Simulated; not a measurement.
System: NO, net charge -1, triplet state. 
Coordinates optimised at B3LYP-D3(BJ)/def2-TZVP:
```xyz
2

N      0.0000     0.0000    -0.6755
O      0.0000     0.0000     0.5911
```
Charge -1, spin multiplicity 3.

Parts of the frozen-core correlation energy in cc-pVDZ (hartree). Frozen orbitals: 2; correlated occupied orbitals by spin: 7 and 5; virtual: 19 and 21.

```csv
term,value
reference (HF),-129.22045
MP2 opposite-spin,-0.21635
MP2 same-spin,-0.08914
CCSD correlation,-0.31811
(T),?
CCSDT minus CCSD(T),?
CCSDT(Q) minus CCSD(T),-0.00157
T1 diagnostic,0.024
largest doubles amplitude,0.069
<S^2> of the reference,?
```

Q: What belongs in the gaps?

A: 
- (T), value: -0.00810
- CCSDT minus CCSD(T), value: -0.00050
- <S^2> of the reference, value: 2.026
